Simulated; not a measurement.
CH4FSi, SMILES `[CH2][SiH2]F` radical. Total charge 0; spin multiplicity 2.

Z-matrix (Å, degrees):
```
Si
F 1 1.601
C 1 1.828 2 109.0
H 1 1.486 2 107.6 3 -121.3
H 1 1.486 2 107.7 3 121.3
H 3 1.086 1 122.3 2 178.5
H 3 1.085 1 122.6 2 -1.7
```

Task: List the harmonic frequencies (cm⁻¹, unscaled) at PBE0-D4/def2-TZVP. (An estimate is asked.)

Result: Computed: 57i, 253, 499, 656, 671, 715, 774, 866, 947, 968, 1382, 2214, 2221, 3147, 3244.

Task: Is this a minimum?

Result: No: 1 imaginary mode, so it is a saddle point.

Wall-clock times of runs on this molecule (7 atoms): PBE0-D4/def2-TZVP relaxation, 13 s; PBE0-D4/def2-TZVP vibrational analysis, 53 s. They ran on 2 threads (processor not recorded). The program was a development build.
